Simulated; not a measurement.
# Relaxing Cd3Cu

These are results of an electronic-structure code, DFT PBE, scalar-relativistic, plane waves, PAW, not measurements. Cutoff 420 eV, Γ-centred k mesh, Gaussian smearing, no spin polarisation in the final step.

The start puts Cd3Cu on the A15 structure type (Pm-3n, No. 223), with Cu in place of Si, Cd in place of Cr, at a guessed volume.

```xyz
8
Lattice="5.5918 0.0000 0.0000 0.0000 5.5918 0.0000 0.0000 0.0000 5.5918" Properties=species:S:1:pos:R:3 pbc="T T T"
Cd    0.0000    2.7959    1.3980
Cd    0.0000    2.7959    4.1939
Cd    1.3980    0.0000    2.7959
Cd    4.1939    0.0000    2.7959
Cd    2.7959    4.1939    0.0000
Cd    2.7959    1.3980    0.0000
Cu    0.0000    0.0000    0.0000
Cu    2.7959    2.7959    2.7959
```

Cell and atoms relax at zero pressure; the relaxation can't lower the symmetry of the start. After a coarse first stage the cell is made exact in the group found at 0.06 Å.

The zero of energy is the elements' standard structures at the same level; no fitted shifts are applied.

Question: Describe the relaxed structure.

Answer: It keeps Pm-3n (No. 223). The result has the A15 structure. Conventional cell: a = 5.420 Å. Cd has 2 Cd at 2.71 Å, 4 Cu at 3.03 Å and 8 Cd at 3.32 Å; around Cu lie 12 Cd at 3.03 Å.

```
Cd Cu
1.0
     5.42038    0.00000    0.00000
     0.00000    5.42038    0.00000
     0.00000    0.00000    5.42038
Cd Cu
6 2
Cartesian
  0.0000 2.7102 1.3551
  0.0000 2.7102 4.0653
  1.3551 0.0000 2.7102
  4.0653 0.0000 2.7102
  2.7102 4.0653 0.0000
  2.7102 1.3551 0.0000
  0.0000 0.0000 0.0000
  2.7102 2.7102 2.7102
```

Question: What are its volume, energy, density and gap?

Answer: The volume per atom is 19.91 Å³, the density is 8.36 g/cm³ and the energy over the elements is 0.13 eV/atom. The gap on the 8×8×8 mesh is 0 eV (a metal).

The final run used a 8×8×8 mesh on its 8-atom cell and 0.10 eV smearing. The k mesh leaves about 4 meV/atom of noise in metals. A later test with randomly moved atoms lowered the energy by 20 meV/atom on a coarse mesh, so it isn't stable against such moves and is likely a saddle point held by symmetry.

Cost: 6 runs of about 14 core-minutes in all, on Intel Xeon Platinum 8488C (Sapphire Rapids) (shared hosts).